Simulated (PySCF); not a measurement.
Two species compared at the same levels of theory.

First species: C5H8ClFO2.
Z-matrix (Å and degrees, GFN2-xTB geometry), rows numbered from 1:
```
C 
O   1  1.4125
C   2  1.4023  1  115.28
C   3  1.5240  2  108.14  1   159.46
C   3  1.5613  2  112.45  1   -78.95
F   5  1.3710  3  110.27  2    79.15
C   5  1.5108  3  109.88  2   -44.75
O   7  1.1875  5  124.50  3   -74.16
Cl  7  1.7409  5  114.06  3   104.30
H   1  1.0929  2  112.22  3    64.84
H   1  1.0962  2  110.76  3   -57.26
H   1  1.0877  2  105.77  3  -175.95
H   3  1.1033  2  109.90  1    38.90
H   4  1.0860  3  108.88  2   -52.60
H   4  1.0860  3  110.68  2  -172.80
H   4  1.0862  3  109.91  2    66.13
H   5  1.0976  3  109.22  2  -164.00
```

Second species: Thioacetone, C3H6S.
Z-matrix (Å and degrees, GFN2-xTB geometry), rows numbered from 1:
```
C 
C   1  1.4893
C   2  1.4892  1  116.64
S   2  1.6237  1  121.65  3   179.96
H   1  1.0906  2  110.12  3    58.95
H   1  1.0907  2  110.10  3   -59.23
H   1  1.0866  2  110.87  3   179.89
H   3  1.0867  2  110.93  1   179.97
H   3  1.0907  2  110.12  1   -59.08
H   3  1.0907  2  110.07  1    59.09
```

Levels: PBE0/pcSseg-1 for dipole moment, HOMO energy, LUMO energy and HOMO–LUMO gap; GFN2-xTB for rotational constant A and rotational constant C. Geometries: GFN2-xTB. Each species is one conformer at its optimised geometry, gas phase, non-relativistic unless stated. Electronic properties by PySCF.

The conformers computed, where there is a choice (atom-mapped SMILES and torsion angles):
- `[CH3:1][O:2][C@@H:3]([CH3:4])[C@H:5]([F:6])[C:7](=[O:8])[Cl:9]`: C1–O2–C3–C4 159°, O2–C3–C5–F6 79°, C3–C5–C7–O8 -74°

**Question.** Which has the higher dipole moment?

**Answer.** The second: 2.94 D against 2.82 D, a difference of 0.12 D.

**Question.** Which of the two has the higher HOMO–LUMO gap, and by how much?

**Answer.** The first: 6.51 eV against 4.39 eV, a difference of 2.12 eV.

**Question.** Which of the two has the higher LUMO energy, and by how much?

**Answer.** The first: -1.35 eV against -1.87 eV, a difference of 0.52 eV.

**Question.** Which of the two has the higher rotational constant A, and by how much?

**Answer.** The second: 8.754 GHz against 1.701 GHz, a difference of 7.053 GHz.

**Question.** Which has the higher HOMO energy?

**Answer.** The second: -6.26 eV against -7.86 eV, a difference of 1.60 eV.

**Question.** Which has the higher rotational constant C?

**Answer.** The second: 3.328 GHz against 0.971 GHz, a difference of 2.357 GHz.

On the first: In atomic units the dipole is 1.11 e·bohr (1 au = 2.5417 D).

On the second: The dipole matches unit charges of opposite sign 0.61 Å apart (1 e·Å = 4.8032 D). Point group C2v permits a dipole; with 2.94 D the species has a pure rotational spectrum.

Timing: of two timed runs behind this (PBE0/pcSseg-1 NMR shielding; inputs of 10 to 17 atoms), the shorter needed 4.9 s of wall time and the longer 33 s, on one thread (processor not recorded).
